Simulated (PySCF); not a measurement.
**Removing an electron from 2-fluoro-1-methylenecyclopropane**

Compound: 2-fluoro-1-methylenecyclopropane, C4H5F.
Geometry (PBE0-D3(BJ)/def2-SVP, Å), atoms numbered from 1 in this order:
```xyz
10
C4H5F angstrom
C      1.6127   -0.5639    0.2502
C      0.3814   -0.1778   -0.0415
C     -0.5112    0.8031   -0.6789
C     -1.0568   -0.3696    0.1062
F     -1.6489   -0.1320    1.3041
H      1.7943   -1.4379    0.8822
H      2.4833   -0.0172   -0.1241
H     -0.5875    1.7852   -0.1974
H     -0.6471    0.8159   -1.7667
H     -1.5570   -1.1790   -0.4395
```

Level: wB97X-D/def2-SVPD (PySCF). Frontier orbitals with their largest atomic shares (Löwdin; up to four atoms above 4 %):

```json
{"orbital": "HOMO−3", "ε (eV)": "-13.26", "main atoms": "F5 44 %, C4 13 %, C3 10 %, C1 8 %"}
{"orbital": "HOMO−2", "ε (eV)": "-10.79", "main atoms": "C3 34 %, C4 18 %, F5 17 %, C2 13 %"}
{"orbital": "HOMO−1", "ε (eV)": "-10.29", "main atoms": "C2 25 %, C4 23 %, F5 17 %, C3 12 %"}
{"orbital": "HOMO", "ε (eV)": "-9.76", "main atoms": "?"}
{"orbital": "LUMO", "ε (eV)": "1.21", "main atoms": "C1 29 %, C2 26 %, C4 9 %, C3 8 %"}
{"orbital": "LUMO+1", "ε (eV)": "2.51", "main atoms": "C1 27 %, C3 18 %, C2 10 %, C4 9 %"}
{"orbital": "LUMO+2", "ε (eV)": "3.13", "main atoms": "C3 21 %, C1 19 %, H9 16 %, H6 13 %"}
```

Question: What vertical ionisation energy does ΔSCF give, and how far is −ε(HOMO) from it?

Answer: ΔSCF: 10.14 eV (979 kJ/mol; threshold wavelength 122 nm); ⟨S²⟩ of the doublet left behind is 0.753, against 0.75 for a pure doublet. −ε(HOMO) is 9.76 eV, 0.38 eV below it. For the exact functional −ε(HOMO) would equal the first vertical ionisation energy; wB97X-D (range-separated hybrid) falls short of its own ΔSCF value by 4 %. Holes in the HOMO−1 and HOMO−2 were tried too where these lie within 1.2 eV of the HOMO; the lowest converged state counts.

Question: On which atoms does the HOMO lie?

Answer: C1 (terminal =CH2 carbon) 38 %, C2 (fully substituted alkene carbon) 36 %, C3 (allylic carbon) 8 %, so no atom holds as much as 40 %. The HOMO−1 lies 0.53 eV lower.

Question: Shift the occupied levels rigidly so that −ε(HOMO) equals the ΔSCF value. What binding energies result?

Answer: The shift is +0.38 eV: HOMO 10.14, HOMO−1 10.67, HOMO−2 11.17, HOMO−3 13.64 eV. A rigid shift is only a rough guide to the deeper ionisations.

Question: What kinetic energy would electrons from this vertical process carry with He II light (40.814 eV)?

Answer: 40.81 − 10.14 = 30.67 eV.

Question: With α = 49.2 au, estimate the like-pair dispersion coefficient by London's formula C6 = (3/4)α²I.

Answer: I = 0.3728 Eh, so C6 ≈ 678 au, a rough estimate.

Question: How many of the 10 lowest singlet excitations (vertical TDDFT, same level) lie below the ionisation energy?

Answer: All 10; they run from 6.20 to 9.40 eV.

Geometry: PBE0-D3(BJ)/def2-SVP; no solvent, vibrations or thermal averaging.

Note: wB97X-D ran without an empirical dispersion term, which enters the total energy and its gradient alone.

Run time: the TDDFT wB97X-D/def2-SVPD run behind this (10 atoms in its input) needed 70 s of wall time on one thread (processor not recorded).
